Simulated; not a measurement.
# H6N2Si: two geometries relaxed, part 2 of 2

Aim: relax the geometries before and after the rotation by 120° about the Si2–N3 bond, and see whether they are two minima and how far apart in energy. SMILES of the start: N[SiH2]N.

RKS PBE0-D4/6-31G*. Earlier steps stand in the parts before.

## Step 4: End point B

The second end starts from a geometry with the move made by hand.

Input file input.yaml:

```yaml
crystal:
  periodic: [false, false, false]
  atoms:
    - { symbol: "N", position_ang: [-0.7628, -0.0937, -0.8587] }
    - { symbol: Si, position_ang: [0.4575, 0.5272, 0.0647] }
    - { symbol: "N", position_ang: [0.2596, -0.5751, 1.3026] }
    - { symbol: H, position_ang: [-0.4072, -0.8259, -1.4241] }
    - { symbol: H, position_ang: [-1.0634, 0.658, -1.5662] }
    - { symbol: H, position_ang: [0.1489, 1.907, 0.5206] }
    - { symbol: H, position_ang: [1.7398, 0.3172, -0.669] }
    - { symbol: H, position_ang: [0.95794, -0.38563, 1.99721] }
    - { symbol: H, position_ang: [0.36596, -1.50434, 0.93605] }
basis:
  gaussian: { orbitals: "6-31G*" }
hamiltonian:
  xc: pbe0
  dispersion: d4
relax:
  f_tol: 0.015
  max_steps: 40
```

On the command line:

```sh
dft run input.yaml --threads 1 --pin off --max-ram 2048MiB --backend cpu --events-out ev --progress --plain --runs-dir out
```

The program printed:

```text
Warning: RAYON_NUM_THREADS=1 ignored (pool sized by the plan → 1); use --threads N
The last accepted step is kept in <dir> (removed where the run ends without a failure and the disk answers)
Engine: dft, x86_64-unknown-linux-gnu
Functional definition: PBE0
  parameter a = 0.25
  parameter kappa = 0.804
  parameter beta = 0.06672455060314922
  exchange = (1 - a)*pbe_x(kappa = kappa, mu = beta*pi^2/3) + a*exact_x
  correlation = pbe_c(beta = beta)
697 factors; integrals over basis functions are off by at most 5.3e-4 eV
mean field evaluation 1: about -10938.5979 eV, gradient 7.0e1 eV
mean field evaluation 2: about -10926.7936 eV, gradient 9.7e1 eV
mean field evaluation 4: about -10947.9907 eV, gradient 1.6e0 eV
mean field evaluation 8: about -10948.0139 eV, gradient 1.6e-1 eV
mean field -10948.01392648 eV, -402.3320909676 hartree, gradient 2.8e-5 eV, S^2 0.000000; 0 other end points of the search recorded, 0 dependent functions left out
the calculation of the forces begins
reference -10948.01394860 eV, -402.3320917808 hartree; 17, 17 occupied and 44, 44 virtual orbitals, 697 factors
relax step   1: F+E_penalty+E_count = -10948.13178952 eV  Δ(F+E_penalty+E_count) = +0.000e0 eV  max|allowed force component| = 3.815e0 eV/Å  Δτ_max = 0.0000 Å  (24 SCF iters, accepted)
these checks for a lower state are left out or cut short: starts, cluster_reference, orbital_swaps, neighbouring_geometries, increment
697 factors; integrals over basis functions are off by at most 6.3e-4 eV
mean field evaluation 16: about -10948.5567 eV, gradient 7.2e0 eV
mean field -10948.75825757 eV, -402.3594446309 hartree, gradient 6.5e-6 eV, S^2 0.000000; 0 other end points of the search recorded, 0 dependent functions left out
the calculation of the forces begins
reference -10948.75828011 eV, -402.3594454592 hartree; 17, 17 occupied and 44, 44 virtual orbitals, 697 factors
relax step   2: F+E_penalty+E_count = -10948.87369882 eV  Δ(F+E_penalty+E_count) = -7.419e-1 eV  max|allowed force component| = 1.497e0 eV/Å  Δτ_max = 0.1799 Å  (27 SCF iters, accepted)
these checks for a lower state are left out or cut short: starts, cluster_reference, orbital_swaps, neighbouring_geometries, increment
697 factors; integrals over basis functions are off by at most 6.5e-4 eV
mean field -10948.86469713 eV, -402.3633562123 hartree, gradient 2.2e-5 eV, S^2 0.000000; 0 other end points of the search recorded, 0 dependent functions left out
the calculation of the forces begins
reference -10948.86472010 eV, -402.3633570567 hartree; 17, 17 occupied and 44, 44 virtual orbitals, 697 factors
relax step   3: F+E_penalty+E_count = -10948.97884094 eV  Δ(F+E_penalty+E_count) = -1.051e-1 eV  max|allowed force component| = 3.167e-1 eV/Å  Δτ_max = 0.1089 Å  (27 SCF iters, accepted)
these checks for a lower state are left out or cut short: starts, cluster_reference, orbital_swaps, neighbouring_geometries, increment
697 factors; integrals over basis functions are off by at most 6.4e-4 eV
mean field evaluation 32: about -10948.8900 eV, gradient 1.0e-1 eV
mean field -10948.89001275 eV, -402.3642865443 hartree, gradient 2.6e-5 eV, S^2 0.000000; 0 other end points of the search recorded, 0 dependent functions left out
the calculation of the forces begins
reference -10948.89003588 eV, -402.3642873943 hartree; 17, 17 occupied and 44, 44 virtual orbitals, 697 factors
relax step   4: F+E_penalty+E_count = -10949.00388700 eV  Δ(F+E_penalty+E_count) = -2.505e-2 eV  max|allowed force component| = 3.026e-1 eV/Å  Δτ_max = 0.0735 Å  (26 SCF iters, accepted)
these checks for a lower state are left out or cut short: starts, cluster_reference, orbital_swaps, neighbouring_geometries, increment
697 factors; integrals over basis functions are off by at most 6.4e-4 eV
mean field -10948.92814080 eV, -402.3656877244 hartree, gradient 8.2e-6 eV, S^2 0.000000; 0 other end points of the search recorded, 0 dependent functions left out
the calculation of the forces begins
reference -10948.92816386 eV, -402.3656885720 hartree; 17, 17 occupied and 44, 44 virtual orbitals, 697 factors
relax step   5: F+E_penalty+E_count = -10949.04222359 eV  Δ(F+E_penalty+E_count) = -3.834e-2 eV  max|allowed force component| = 1.762e-1 eV/Å  Δτ_max = 0.2000 Å  (26 SCF iters, accepted)
these checks for a lower state are left out or cut short: starts, cluster_reference, orbital_swaps, neighbouring_geometries, increment
697 factors; integrals over basis functions are off by at most 6.4e-4 eV
mean field -10948.95569137 eV, -402.3667001892 hartree, gradient 9.1e-6 eV, S^2 0.000000; 0 other end points of the search recorded, 0 dependent functions left out
the calculation of the forces begins
reference -10948.95571449 eV, -402.3667010388 hartree; 17, 17 occupied and 44, 44 virtual orbitals, 697 factors
relax step   6: F+E_penalty+E_count = -10949.06998235 eV  Δ(F+E_penalty+E_count) = -2.776e-2 eV  max|allowed force component| = 1.350e-1 eV/Å  Δτ_max = 0.2000 Å  (26 SCF iters, accepted)
these checks for a lower state are left out or cut short: starts, cluster_reference, orbital_swaps, neighbouring_geometries, increment
697 factors; integrals over basis functions are off by at most 6.6e-4 eV
mean field -10948.98220461 eV, -402.3676745329 hartree, gradient 1.0e-5 eV, S^2 0.000000; 0 other end points of the search recorded, 0 dependent functions left out
the calculation of the forces begins
reference -10948.98222796 eV, -402.3676753909 hartree; 17, 17 occupied and 44, 44 virtual orbitals, 697 factors
relax step   7: F+E_penalty+E_count = -10949.09674179 eV  Δ(F+E_penalty+E_count) = -2.676e-2 eV  max|allowed force component| = 3.456e-1 eV/Å  Δτ_max = 0.2000 Å  (26 SCF iters, accepted)
these checks for a lower state are left out or cut short: starts, cluster_reference, orbital_swaps, neighbouring_geometries, increment
697 factors; integrals over basis functions are off by at most 6.7e-4 eV
mean field evaluation 64: about -10948.9547 eV, gradient 2.3e-5 eV
mean field -10948.95472644 eV, -402.3666647288 hartree, gradient 2.3e-5 eV, S^2 0.000000; 0 other end points of the search recorded, 0 dependent functions left out
the calculation of the forces begins
reference -10948.95474992 eV, -402.3666655915 hartree; 17, 17 occupied and 44, 44 virtual orbitals, 697 factors
relax step   8: F+E_penalty+E_count = -10949.06895237 eV  Δ(F+E_penalty+E_count) = +2.779e-2 eV  max|allowed force component| = 1.449e0 eV/Å  Δτ_max = 0.1953 Å  (26 SCF iters, rejected (line search))
these checks for a lower state are left out or cut short: starts, cluster_reference, orbital_swaps, neighbouring_geometries, increment
697 factors; integrals over basis functions are off by at most 6.5e-4 eV
mean field -10949.01111389 eV, -402.3687369293 hartree, gradient 1.5e-5 eV, S^2 0.000000; 0 other end points of the search recorded, 0 dependent functions left out
the calculation of the forces begins
reference -10949.01113731 eV, -402.3687377900 hartree; 17, 17 occupied and 44, 44 virtual orbitals, 697 factors
relax step   9: F+E_penalty+E_count = -10949.12557086 eV  Δ(F+E_penalty+E_count) = -2.883e-2 eV  max|allowed force component| = 1.673e-1 eV/Å  Δτ_max = 0.0975 Å  (25 SCF iters, accepted)
these checks for a lower state are left out or cut short: starts, cluster_reference, orbital_swaps, neighbouring_geometries, increment
697 factors; integrals over basis functions are off by at most 6.5e-4 eV
mean field -10949.03430692 eV, -402.3695892573 hartree, gradient 1.5e-5 eV, S^2 0.000000; 0 other end points of the search recorded, 0 dependent functions left out
the calculation of the forces begins
reference -10949.03433042 eV, -402.3695901208 hartree; 17, 17 occupied and 44, 44 virtual orbitals, 697 factors
relax step  10: F+E_penalty+E_count = -10949.14868686 eV  Δ(F+E_penalty+E_count) = -2.312e-2 eV  max|allowed force component| = 3.788e-1 eV/Å  Δτ_max = 0.0959 Å  (25 SCF iters, accepted)
these checks for a lower state are left out or cut short: starts, cluster_reference, orbital_swaps, neighbouring_geometries, increment
697 factors; integrals over basis functions are off by at most 6.3e-4 eV
mean field -10949.06148055 eV, -402.3705878698 hartree, gradient 2.4e-5 eV, S^2 0.000000; 0 other end points of the search recorded, 0 dependent functions left out
the calculation of the forces begins
reference -10949.06150407 eV, -402.3705887340 hartree; 17, 17 occupied and 44, 44 virtual orbitals, 697 factors
relax step  11: F+E_penalty+E_count = -10949.17582778 eV  Δ(F+E_penalty+E_count) = -2.714e-2 eV  max|allowed force component| = 1.881e-1 eV/Å  Δτ_max = 0.1498 Å  (25 SCF iters, accepted)
these checks for a lower state are left out or cut short: starts, cluster_reference, orbital_swaps, neighbouring_geometries, increment
697 factors; integrals over basis functions are off by at most 6.3e-4 eV
mean field -10949.06933771 eV, -402.3708766150 hartree, gradient 7.6e-6 eV, S^2 0.000000; 0 other end points of the search recorded, 0 dependent functions left out
the calculation of the forces begins
reference -10949.06936117 eV, -402.3708774774 hartree; 17, 17 occupied and 44, 44 virtual orbitals, 697 factors
relax step  12: F+E_penalty+E_count = -10949.18360620 eV  Δ(F+E_penalty+E_count) = -7.778e-3 eV  max|allowed force component| = 3.435e-1 eV/Å  Δτ_max = 0.1895 Å  (27 SCF iters, accepted)
these checks for a lower state are left out or cut short: starts, cluster_reference, orbital_swaps, neighbouring_geometries, increment
697 factors; integrals over basis functions are off by at most 6.2e-4 eV
mean field evaluation 96: about -10949.0754 eV, gradient 2.6e-5 eV
mean field -10949.07536561 eV, -402.3710981361 hartree, gradient 8.9e-5 eV, S^2 0.000000; 0 other end points of the search recorded, 0 dependent functions left out
the calculation of the forces begins
reference -10949.07538904 eV, -402.3710989973 hartree; 17, 17 occupied and 44, 44 virtual orbitals, 697 factors
relax step  13: F+E_penalty+E_count = -10949.19000683 eV  Δ(F+E_penalty+E_count) = -6.401e-3 eV  max|allowed force component| = 2.861e-1 eV/Å  Δτ_max = 0.0627 Å  (25 SCF iters, accepted)
these checks for a lower state are left out or cut short: starts, cluster_reference, orbital_swaps, neighbouring_geometries, increment
697 factors; integrals over basis functions are off by at most 6.2e-4 eV
mean field -10949.08221873 eV, -402.3713499838 hartree, gradient 6.2e-6 eV, S^2 0.000000; 0 other end points of the search recorded, 0 dependent functions left out
the calculation of the forces begins
reference -10949.08224219 eV, -402.3713508459 hartree; 17, 17 occupied and 44, 44 virtual orbitals, 697 factors
relax step  14: F+E_penalty+E_count = -10949.19661003 eV  Δ(F+E_penalty+E_count) = -6.603e-3 eV  max|allowed force component| = 9.099e-2 eV/Å  Δτ_max = 0.0503 Å  (27 SCF iters, accepted)
these checks for a lower state are left out or cut short: starts, cluster_reference, orbital_swaps, neighbouring_geometries, increment
697 factors; integrals over basis functions are off by at most 6.2e-4 eV
mean field -10949.08210090 eV, -402.3713456537 hartree, gradient 5.6e-6 eV, S^2 0.000000; 0 other end points of the search recorded, 0 dependent functions left out
the calculation of the forces begins
reference -10949.08212435 eV, -402.3713465155 hartree; 17, 17 occupied and 44, 44 virtual orbitals, 697 factors
relax step  15: F+E_penalty+E_count = -10949.19647030 eV  Δ(F+E_penalty+E_count) = +1.397e-4 eV  max|allowed force component| = 1.335e-1 eV/Å  Δτ_max = 0.0325 Å  (26 SCF iters, rejected (line search))
these checks for a lower state are left out or cut short: starts, cluster_reference, orbital_swaps, neighbouring_geometries, increment
697 factors; integrals over basis functions are off by at most 6.2e-4 eV
mean field -10949.08367471 eV, -402.3714034901 hartree, gradient 5.2e-6 eV, S^2 0.000000; 0 other end points of the search recorded, 0 dependent functions left out
the calculation of the forces begins
reference -10949.08369816 eV, -402.3714043520 hartree; 17, 17 occupied and 44, 44 virtual orbitals, 697 factors
relax step  16: F+E_penalty+E_count = -10949.19810279 eV  Δ(F+E_penalty+E_count) = -1.493e-3 eV  max|allowed force component| = 1.486e-2 eV/Å  Δτ_max = 0.0162 Å  (26 SCF iters, accepted)
697 factors; integrals over basis functions are off by at most 6.2e-4 eV
mean field evaluation 128: about -10949.0837 eV, gradient 8.5e-3 eV
mean field -10949.08367471 eV, -402.3714034901 hartree, gradient 5.2e-6 eV, S^2 0.000000; 1 other end points of the search recorded, 0 dependent functions left out
the calculation of the forces begins
reference -10949.08369816 eV, -402.3714043520 hartree; 17, 17 occupied and 44, 44 virtual orbitals, 697 factors
Total energy: -10949.19812624 eV, -402.3756095064 hartree
Atom 0 at    -0.659429    -0.045150    -1.164135 Å, force    -0.004535     0.014862    -0.008892 eV/Å
Atom 1 at     0.457021     0.481940     0.036334 Å, force    -0.008688    -0.008705     0.000765 eV/Å
Atom 2 at     0.582480    -0.755020     1.227591 Å, force     0.009668    -0.001368     0.013102 eV/Å
Atom 3 at    -0.493034    -0.889337    -1.694023 Å, force     0.002191     0.002929     0.006454 eV/Å
Atom 4 at    -1.184999     0.635268    -1.693802 Å, force    -0.000679    -0.006155    -0.006734 eV/Å
Atom 5 at    -0.098560     1.809204     0.450379 Å, force     0.004080    -0.004920     0.003857 eV/Å
Atom 6 at     1.881557     0.701762    -0.369119 Å, force    -0.007156    -0.000891    -0.004009 eV/Å
Atom 7 at     1.437075    -0.857830     1.755514 Å, force    -0.004929    -0.004094     0.009611 eV/Å
Atom 8 at    -0.225810    -1.056108     1.754420 Å, force     0.010047     0.008342    -0.014153 eV/Å
Dipole moment:    -0.063422    -0.116314    -0.001027 e Å
```

Wall time 20 s (1 thread of INTEL XEON PLATINUM 8581C at 2.30GHz (Emerald Rapids), shared host); peak memory 0.14 GiB.

The steps of the relaxation:

| step | energy from step 1 (eV) | largest force component (eV/Å) |
| --- | --- | --- |
| 1 | 0.0000 | 3.8149 |
| 2 | -0.7419 | 1.4975 |
| 3 | -0.8471 | 0.3167 |
| 4 | -0.8721 | 0.3026 |
| 5 | -0.9104 | 0.1762 |
| 6 | -0.9382 | 0.1350 |
| 7 | -0.9650 | 0.3456 |
| 8x | -0.9372 | 1.4486 |
| 9 | -0.9938 | 0.1673 |
| 10 | -1.0169 | 0.3788 |
| 11 | -1.0440 | 0.1881 |
| 12 | -1.0518 | 0.3435 |
| 13 | -1.0582 | 0.2861 |
| 14 | -1.0648 | 0.0910 |
| 15x | -1.0647 | 0.1335 |
| 16 | -1.0663 | 0.0149 |

Step 1 is the start. 2 steps were tried and not accepted (marked x).

After: Bond lengths: N1–Si2 1.722 Å, Si2–N3 1.722 Å, N1–H4 1.011 Å, N1–H5 1.010 Å, Si2–H6 1.497 Å, Si2–H7 1.497 Å, N3–H8 1.010 Å, N3–H9 1.011 Å. Angles: N1–Si2–N3 108.0°, N1–Si2–H6 102.9°, N1–Si2–H7 118.2°, N3–Si2–H6 118.2°, N3–Si2–H7 102.9°, H6–Si2–H7 107.3°, Si2–N1–H4 121.0°, Si2–N1–H5 119.8°, H4–N1–H5 111.9°, Si2–N3–H8 119.8°, Si2–N3–H9 121.1°, H8–N3–H9 112.0°.

## Step 5: What came out

The summary covers parts 1 to 2.

| quantity | value |
| --- | --- |
| end A | 16 moves, 1.144 eV lower |
| end B | 13 moves, 1.066 eV lower |
| largest difference between the ends | 0.02 Å |
| end B relative to end A | +0.000 eV |

**Reading.** The two relaxations end at one structure, within 0.02 Å: no second minimum was found from this start, which doesn't rule one out.
